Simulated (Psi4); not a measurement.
**NH2 (SMILES [NH2]): U-wB97X-V/def2-TZVPPD**

What is the vertical doublet–quartet gap of NH2 at U-wB97X-V/def2-TZVPPD? 

The calculation is run with Psi4 1.11.

## (1) Starting point

NH2: 3 atoms, total charge 0, spin state doublet. SMILES: `[NH2]`. The shape is that of a PBE0-D4/def2-TZVP optimisation.

Bond lengths: N1–H2 1.027 Å, N1–H3 1.027 Å. Angles: H2–N1–H3 103.1°.

## (2) The energy at U-wB97X-V/def2-TZVPPD

Input file input.dat:

```
memory 2200 mb

molecule molecule1 {
  0 2
  N
  H 1 r2
  H 1 r3 2 a3

  r2 = 1.026897
  r3 = 1.026892
  a3 = 103.0934
  symmetry c1
  no_reorient
  no_com
}

set reference uks
set puream true
set e_convergence 1e-09
set d_convergence 1e-08
set scf_type pk
set dft_radial_points 99
set dft_spherical_points 590
set maxiter 100

e_tot, wfn = energy("wb97x-v/def2-TZVPPD", return_wfn=True)
```

Started as:

```bash
$ psi4 -n 1 input.dat output.dat
```

output.dat, cut to the lines that bear on the results:

```text
[...]
  Running in c1 symmetry.
[...]
  Nuclear repulsion =    7.543469834310265
[...]
  Multiplicity = 2
[...]
  Nalpha       = 5
  Nbeta        = 4
[...]
    Number of basis functions: 71
[...]
   @UKS iter   1:   -55.81397247774453   -5.39998e-01   5.47091e-03 DIIS/ADIIS
[...]
   @UKS iter  10:   -55.88173152160446   -1.56604e-11   7.94822e-09 DIIS
[...]
   @S^2 Observed:                7.529853902E-01
[...]
    Orbital Energies [Eh]
    ---------------------
    Alpha Occupied:
       1A    -14.440680     2A     -0.985774     3A     -0.585752
       4A     -0.443211     5A     -0.426908
    Alpha Virtual:
       6A      0.073660     7A      0.151809     8A      0.187698
       9A      0.196393    10A      0.224625    11A      0.243290
      12A      0.250547    13A      0.306693    14A      0.364112
      15A      0.368321    16A      0.386823    17A      0.427082
      18A      0.515997    19A      0.516254    20A      0.647906
      21A      0.653152    22A      0.666917    23A      0.707471
      24A      0.781224    25A      0.874101    26A      0.982399
[...]
  @UKS Final Energy:   -55.88173152160446
   => Energetics <=
    Nuclear Repulsion Energy =              7.5434698343102653
    One-Electron Energy =                 -90.1661623348644383
    Two-Electron Energy =                  31.9218593477646380
    DFT Exchange-Correlation Energy =      -5.2191014048323767
    Empirical Dispersion Energy =           0.0000000000000000
    VV10 Nonlocal Energy =                  0.0382030360174496
    Total Energy =                        -55.8817315216044577
[...]
 Multipole Moments:
 ------------------------------------------------------------------------------------
     Multipole            Electronic (a.u.)      Nuclear  (a.u.)        Total (a.u.)
 ------------------------------------------------------------------------------------
 L = 1.  Multiply by 2.5417464519 to convert [e a0] to [Debye]
 Dipole X            :          0.2640131           -0.8198494           -0.5558363
 Dipole Y            :          0.2096587           -0.6510514           -0.4413927
 Dipole Z            :          0.0000000            0.0000000            0.0000000
 Magnitude           :                                                    0.7097757
[...]
```

It took 54 s on 1 thread of Intel Xeon at 2.50GHz (Skylake/Cascade Lake), shared host; peak memory 0.64 GiB.

## (3) The quartet, same level

Input file job.dat:

```
memory 2200 MB

molecule {
  0 4
  N      0.63700778    -0.37796412     0.31403469
  H      0.24708169     1.52296808     0.30127904
  H     -0.88408947    -1.14498506    -0.61529483
  units bohr
  symmetry c1
}

set {
  reference uks
  puream true
  e_convergence 1e-09
  d_convergence 1e-08
  scf_type pk
  dft_radial_points 99
  dft_spherical_points 590
  maxiter 100
}

e_tot = energy('wb97x-v/def2-TZVPPD')
print_variables()
```

Started as:

```bash
$ psi4 job.dat job.out -n 1
```

job.out, cut to the lines that bear on the results:

```text
[...]
  Running in c1 symmetry.
[...]
  Nuclear repulsion =    7.543471866975348
[...]
  Multiplicity = 4
[...]
  Nalpha       = 6
  Nbeta        = 3
[...]
    Number of basis functions: 71
[...]
   @UKS iter   1:   -55.58365700639182   -3.09683e-01   2.28661e-03 DIIS/ADIIS
[...]
   @UKS iter  11:   -55.59769220663425   -8.07816e-11   8.35204e-09 DIIS
[...]
   @S^2 Observed:                3.753004028E+00
[...]
    Orbital Energies [Eh]
    ---------------------
    Alpha Occupied:
       1A    -14.641793     2A     -1.158339     3A     -0.735936
       4A     -0.685456     5A     -0.601613     6A     -0.158867
    Alpha Virtual:
       7A      0.082785     8A      0.112187     9A      0.145925
      10A      0.183012    11A      0.188708    12A      0.221704
      13A      0.264175    14A      0.295664    15A      0.308194
      16A      0.313408    17A      0.378726    18A      0.452771
      19A      0.460069    20A      0.548507    21A      0.570690
      22A      0.587154    23A      0.637566    24A      0.697930
      25A      0.805625    26A      0.911677    27A      0.968263
[...]
  @UKS Final Energy:   -55.59769220663425
   => Energetics <=
    Nuclear Repulsion Energy =              7.5434718669753478
    One-Electron Energy =                 -88.5713606776641313
    Two-Electron Energy =                  30.5239144743720097
    DFT Exchange-Correlation Energy =      -5.1315063920606461
    Empirical Dispersion Energy =           0.0000000000000000
    VV10 Nonlocal Energy =                  0.0377885217431625
    Total Energy =                        -55.5976922066342567
[...]
 Multipole Moments:
 ------------------------------------------------------------------------------------
     Multipole            Electronic (a.u.)      Nuclear  (a.u.)        Total (a.u.)
 ------------------------------------------------------------------------------------
 L = 1.  Multiply by 2.5417464519 to convert [e a0] to [Debye]
 Dipole X            :          1.5100275           -0.9230241            0.5870033
 Dipole Y            :         -0.8082088            0.4940110           -0.3141978
 Dipole Z            :         -0.0000000            0.0000000           -0.0000000
 Magnitude           :                                                    0.6658027
[...]
```

It took 61 s on 1 thread of Intel Xeon at 2.50GHz (Skylake/Cascade Lake), shared host; peak memory 0.64 GiB.

## (4) What came out

Level: U-wB97X-V/def2-TZVPPD.

| quantity | value |
| --- | --- |
| doublet: total energy | -55.88173 Eh |
| doublet: dipole moment | 1.80 D |
| doublet: HOMO energy (highest over α and β) | -11.36 eV |
| doublet: LUMO energy (lowest over α and β) | -0.60 eV |
| doublet: ⟨S²⟩ | 0.753 |
| quartet: total energy | -55.59769 Eh |
| quartet: dipole moment | 1.69 D |
| quartet: HOMO energy (highest over α and β) | -4.32 eV |
| quartet: ⟨S²⟩ | 3.753 |
| vertical energy of the quartet above the doublet | 7.729 eV |

At this shape the quartet lies 7.73 eV (178 kcal/mol) above the doublet.
